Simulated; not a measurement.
Input (B3LYP-D3(BJ)/def2-TZVP):

Input:
```yaml
crystal:
  periodic: [false, false, false]
  atoms:
    - {symbol: O, position_ang: [0.87218102, -0.59759039, 0.02785068]}
    - {symbol: C, position_ang: [-0.47442034, -0.03138733, 0.28015245]}
    - {symbol: O, position_ang: [-0.63171608, 1.22511484, 0.02602995]}
    - {symbol: H, position_ang: [1.40261527, 0.19061548, -0.13105363]}
    - {symbol: H, position_ang: [-1.19718983, -0.77637637, -0.13351861]}
basis:
  gaussian:
    orbitals: def2-TZVP
hamiltonian:
  xc: b3lyp
  dispersion: d3bj
total_charge: -1
magnetization: {spin_polarized: true, initial_magnetization: 1}
relax: {f_tol: 0.002, max_steps: 150}
```

End of the output:

```
relax step   9: F+E_penalty+E_count = -5164.75949669 eV  Δ(F+E_penalty+E_count) = -2.055e-7 eV  max|allowed force component| = 8.335e-4 eV/Å  Δτ_max = 0.0001 Å  (36 SCF iters, accepted)
integrals: 0.02 GiB planned
570 factors; their error is unknown
mean field: 0.31 GiB planned
mean field evaluation 96: about -5164.6755 eV, gradient 4.4e-5 eV
mean field -5164.67548701 eV, -189.7983234050 hartree, gradient 9.0e-6 eV, S^2 0.753519; 1 other end points of the search recorded, 0 dependent functions left out
the calculation of the forces begins
reference -5164.67568047 eV, -189.7983305145 hartree; 13, 12 occupied and 92, 93 virtual orbitals, 570 factors
Total energy: -5164.75969015 eV, -189.8014178131 hartree
Atom 0 at     0.876128    -0.597746     0.079277 Å, force    -0.000312    -0.000190     0.000032 eV/Å
Atom 1 at    -0.478240    -0.031764     0.300320 Å, force    -0.000041     0.000753    -0.000017 eV/Å
Atom 2 at    -0.596562     1.209383     0.035592 Å, force     0.000105    -0.000833     0.000108 eV/Å
Atom 3 at     1.356938     0.203422    -0.178028 Å, force     0.000176     0.000253    -0.000077 eV/Å
Atom 4 at    -1.186793    -0.772918    -0.167700 Å, force     0.000073     0.000016    -0.000047 eV/Å
Dipole moment:     0.298737    -0.101128    -0.165163 e Å
```
